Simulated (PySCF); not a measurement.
Metal–ligand bonds in Hf(OCH3)3–Y. Isolated molecules, 0 K electronic values unless said otherwise. One relaxed conformer stands for each flexible species; it need not be the lowest. Multiplicities are imposed; where one is given, others were not computed. Strings in code marks are SMILES.

These are PySCF with PBE-D3(BJ)/def2-TZVP // r2SCAN-D4/def2-SVP values and carry that method's errors. 

```
species                     coordination number  LUMO (eV)  mean distance from the central atom to its bonded neighbours (Å)  charge on the central atom (Mulliken) (e)
--------------------------  -------------------  ---------  ----------------------------------------------------------------  -----------------------------------------
Y = Cl ([Hf(OCH3)3(Cl)])                      4        ___                                                             2.043                                       1.23
Y = F                                         4      -0.71                                                             1.934                                        ___
Y = OH ([Hf(OCH3)3(OH)])                      4      -0.54                                                             1.941                                        ___
free radical NH2 (`[NH2]`)                    –          –                                                                 –                                          –
free radical OCH3 (`C[O]`)                    –          –                                                                 –                                          –
```

Some entries are withheld; supply them.


- Y = Cl ([Hf(OCH3)3(Cl)]), LUMO (eV): -0.70
- Y = F, charge on the central atom (Mulliken) (e): 1.33
- Y = OH ([Hf(OCH3)3(OH)]), charge on the central atom (Mulliken) (e): 1.29
